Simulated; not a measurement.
Molecule: CH$_{5}$AlO (charge 0, singlet). 
Geometry from a B3LYP-D3(BJ)/def2-TZVP optimisation:
```
O
C 1 1.4073
H 2 1.0935 1 109.88
H 2 1.0935 3 108.06 1 -119.88
H 2 1.0962 3 108.27 4 -117.05
Al 1 1.6892 2 134.97 3 120.61
H 6 1.5710 1 116.27 2 180.00
H 6 1.5795 7 124.86 1 -180.00
```
Charge 0, spin multiplicity 1.


Wanted: enthalpy of formation at 298 K (from the atomisation energy, B3LYP-D3(BJ)/def2-TZVP harmonic zero-point and thermal terms from the program, and the atoms' enthalpies of formation in the G2/97 table; no spin-orbit terms, and no core term in the frozen-core levels), in kcal/mol. Correlated levels leave the core frozen unless marked. Open shells are spin-unrestricted. No spin-orbit coupling. Non-relativistic. The coupled-cluster limit lacks core correlation, which all-electron functionals hold. CBS(X,Y): correlation extrapolated as X^-3; Hartree-Fock from the larger set (for Q and 5 zeta extrapolated as (X+1)exp(-9√X)).

```
level                             program  enthalpy of formation at 298 K (kcal/mol)
-------------------------  --------------  -----------------------------------------
PBE0/6-31G*                       unnamed                                      -36.8
PBE0-D3(BJ)/def2-TZVP     unnamed + dftd3                                      -41.8
LC-wPBE-D3(BJ)/def2-TZVPD  unnamed + dftd3                                      -47.3
```

### Question
Predict the CCSD(T)/CBS(cc-pV(Q+d)Z,cc-pV(5+d)Z) result.

### Answer
-50.4 kcal/mol
